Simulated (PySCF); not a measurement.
Gas-phase reaction: 4 CH2CHF = 2 CH2F + C4H8 (1-butene) + 2 CF

Energies from PySCF (xtb for GFN2), thermal terms from the rigid-rotor harmonic-oscillator model, ideal gas at 1 bar. † marks an energy on the PBE0/def2-TZVP geometry and frequencies; other levels use their own. MP2 and CCSD(T) freeze the core. 6-31G* has spherical d functions here. Open shells (unrestricted): CH2F (multiplicity 2), CF (multiplicity 2); the rest are closed-shell singlets. GFN2 has no spin-polarisation term. Spin-orbit splitting is ignored; it lowers the true energy and changes the entropy of CF. B3LYP is the form with VWN-RPA correlation. CH2F: computed as isolated molecules; such fragments, hydroxides, amides, oligomers or adducts are transient or little studied in the gas. MP2 isn't extrapolated to the basis-set limit. CCSD(T) isn't extrapolated to the basis-set limit.

```tsv
level	ΔH°(298 K), kJ
B3LYP/6-31G*	?
B3LYP/def2-TZVP†	976
CCSD(T)/def2-SVP†	957
GFN2-xTB	1318
HF/6-31G*	703
HF/def2-TZVP†	?
MP2/def2-TZVPP†	?
PBE0/def2-QZVP†	982
PBE0/def2-SVP†	994
LDA/def2-TZVP†	?
ωB97X-V/def2-TZVP†	965
```

### Question
Fill in the missing entries.

### Answer

- B3LYP/6-31G*, ΔH°(298 K), kJ: 968
- HF/def2-TZVP†, ΔH°(298 K), kJ: 713
- MP2/def2-TZVPP†, ΔH°(298 K), kJ: 1020
- LDA/def2-TZVP†, ΔH°(298 K), kJ: 1147
